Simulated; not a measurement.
Consider the substitution at a C–C bond: `FCC1(F)C=N1` + NH₃ → `NC1(F)C=N1` + `CF`.

Program: an electronic-structure code. Geometries: PBE0-D4/def2-TZVP. ΔE: electronic, gas phase. CCSD(T)/CBS is the MP2 limit (def2-TZVPP, def2-QZVPP) plus CCSD(T) − MP2 in def2-TZVPP, frozen cores. This one scheme is used for every species. Functionals use def2-TZVPP. B3LYP here is the variant with VWN-RPA as its local correlation; programs differ in this. Each species was taken in one conformer, which may not be the lowest.

```csv
level,ΔE (kcal/mol),difference from CCSD(T)/CBS
PBE-D4,4.4,-1.1
r2SCAN-D4,4.7,-0.8
PBE0-D4,4.3,-1.2
ωB97X-V,4.6,-0.9
ωB97M-V,5.0,-0.5
PBE,4.2,-1.3
r2SCAN,4.6,-0.9
PBE0,4.1,-1.4
B3LYP,4.0,-1.5
MP2/def2-TZVPP,5.3,-0.2
CCSD/def2-TZVPP,5.1,-0.4
CCSD(T)/def2-TZVPP,5.2,-0.3
HF/def2-QZVPP,3.2,-2.3
MP2/def2-QZVPP,5.5,0.0
SCS-MP2/def2-QZVPP,5.1,-0.4
MP2/CBS(def2),5.6,0.1
CCSD(T)/CBS,5.5,0
```

Largest T1 diagnostic among the species: 0.012.

In def2-TZVPP, CCSD(T) changes the Hartree–Fock value by +2.0 kcal/mol (the triples alone add +0.2 kcal/mol) and MP2 changes it by +2.1 kcal/mol.

CCSD(T)/CBS has its own doubt, a few kJ/mol and more with outer-core shells, so smaller differences from it don't rank the levels.

Wall-clock times of runs on species here (4 to 9 atoms): PBE0-D4/def2-TZVPP single point (4 runs), 0.46 to 2.1 s each; CCSD(T)/def2-TZVPP single point (4 runs), 1.5 s to 2.2 min each. They ran on 2 to 4 threads of various AMD EPYC and Arm Neoverse processors (where recorded). Some hosts were shared, and the program was a development build.
